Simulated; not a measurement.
HgS (P3₂21, No. 154): band gap by level of theory

No measured value is used here.

```json
[
 {"level (code)": "dielectric-dependent PBEsol hybrid", "value (eV)": "…"},
 {"level (code)": "HSE06", "value (eV)": "2.11"},
 {"level (code)": "PBE0", "value (eV)": "2.77"}
]
```

Q: What belongs in the gaps?

A: 
- dielectric-dependent PBEsol hybrid, value (eV): 1.84

Computed values are for a static lattice. Spin–orbit coupling is included only where a level's name says +SOC; with heavier elements it mostly lowers gaps and can invert bands.  The dielectric-dependent PBEsol hybrid took an exact-exchange fraction of 0.108 (1/ε∞ as computed). Values are at the PBEsol cell. The program's density-functional and Hartree–Fock values are scalar-relativistic unless marked +SOC, with PAW data made under PBE.
